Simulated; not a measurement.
Species: C$_{3}$H$_{3}$, charge 0, doublet. C3H3 (SMILES [CH]1C=C1, doublet).
B3LYP-D3(BJ)/def2-TZVP minimum from the program:
```xyz
6

C      0.0018     0.0071     0.8842
C      0.0467    -0.6576    -0.4096
C      0.0561     0.6501    -0.4202
H     -0.7909     0.0189     1.6308
H      0.0705    -1.5781    -0.9660
H      0.0930     1.5610    -0.9914
```
Charge 0, spin multiplicity 2.

Total energies in hartree. UHF or UKS for unpaired electrons; spin-orbit terms are left out. Cores are frozen in correlated methods. No relativity. For partners of very few electrons the exact lower level stands in for a higher one.

```tsv
species	HF/cc-pVTZ	CCSD(T)/cc-pVTZ	HF/cc-pVQZ	CCSD(T)/cc-pVQZ	CCSD(T)/cc-pVDZ	CCSDT(Q)/cc-pVDZ
1: C3H3 (SMILES C1=C[CH]1, doublet)	-115.23476	-115.72816	-115.24229	-115.76099	-115.61460	-115.61640
2: C (triplet)	-37.69157	-37.78076	-37.69331	-37.78654	-37.76038	-37.76071
3: H (doublet)	-0.49981	-0.49981	-0.49995	-0.49995	-0.49928	-0.49928
```

Q: Work out the enthalpy of formation at 298 K (by atomisation, with harmonic B3LYP-D3(BJ) thermal terms and the atoms' measured values of the G2/97 table; no spin-orbit terms) in kcal/mol: take Hartree-Fock from cc-pVQZ, extrapolate the CCSD(T) correlation energy as X^-3 (X = 3, 4), and add CCSDT(Q) - CCSD(T) in cc-pVDZ. The further terms named in the bracket sum to +1.10009 hartree. 1 hartree = 627.51 kcal/mol.

A: 
Species 1: correlation (64·(-0.51870) - 27·(-0.49340))/37 = -0.53716; step -0.00180; E1 = -115.24229 + (-0.53716) + (-0.00180) = -115.78125
Species 2: correlation (64·(-0.09323) - 27·(-0.08919))/37 = -0.09618; step -0.00033; E2 = -37.69331 + (-0.09618) + (-0.00033) = -37.78982
Species 3: correlation (64·(0.00000) - 27·(0.00000))/37 = 0.00000; step +0.00000; E3 = -0.49995 + (0.00000) + (+0.00000) = -0.49995
+1·E1 -3·E2 -3·E3 +1.10009 = 0.18815 hartree = 118.1 kcal/mol. Measured: 116.4 kcal/mol, 486.8 kJ/mol (Active Thermochemical Tables 1.112 (ions: stationary electron), as tabulated in the package chemicals); atomic spin-orbit terms, which the calculations lack, would raise the computed values. The composite differs from it by +1.7 kcal/mol; core, relativistic and spin-orbit terms are not in it.
